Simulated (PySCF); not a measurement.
Gas-phase reaction: C₄H₈ (1-butene) + 4 H ⇌ 2 C₂H₆

Energies from PySCF (xtb for GFN2), thermal terms from the rigid-rotor harmonic-oscillator model, ideal gas at 1 bar. 'Table' is the NASA 1993 thermochemical table (part measured, part estimated). S°(298 K) at PBE0/def2-TZVP differs from the NASA 1993 table for C₄H₈ (1-butene) (-15 J/mol/K); whether the harmonic model or the table's entry is off was not settled. † marks an energy on the PBE0/def2-TZVP geometry and frequencies; other levels use their own. MP2 freezes the core. Open shells (unrestricted): H (multiplicity 2); the rest are closed-shell singlets. GFN2 has no spin-polarisation term. B3LYP is the form with VWN-RPA correlation. MP2 isn't extrapolated to the basis-set limit; its ΔH°(298 K) is -963.0 kJ in def2-SVP and -993.4 kJ in def2-TZVPP. The harmonic model lacks anharmonicity and excited electronic states, which grow with temperature; levels with a mode under 35 cm⁻¹ are left out. Internal rotation in C₄H₈ (1-butene), C₂H₆ is treated as a harmonic vibration of one conformer, which makes the entropy rough.

```tsv
level	ΔH°(298 K), kJ	minus table	ΔG°(2500 K), kJ
table	-1039.2	-	-125.9
B3LYP/def2-TZVP†	-1051.2	-12.0	-164.0
GFN2-xTB	-1205.0	-165.8	-305.7
HF/def2-TZVP†	-844.6	194.6	42.7
MP2/def2-SVP†	-963.0	76.2	-75.7
PBE/def2-SVP	-1000.7	38.5	-115.1
PBE0/def2-QZVP†	-1021.4	17.8	-134.1
PBE0/def2-SVP†	-1014.5	24.7	-127.2
PBE0/def2-TZVP	-1019.0	20.2	-131.7
r2SCAN/def2-TZVP†	-1030.1	9.1	-142.8
LDA/def2-TZVP†	-1093.2	-54.0	-205.9
ωB97M-V/def2-TZVP†	-1035.7	3.5	-148.4
```
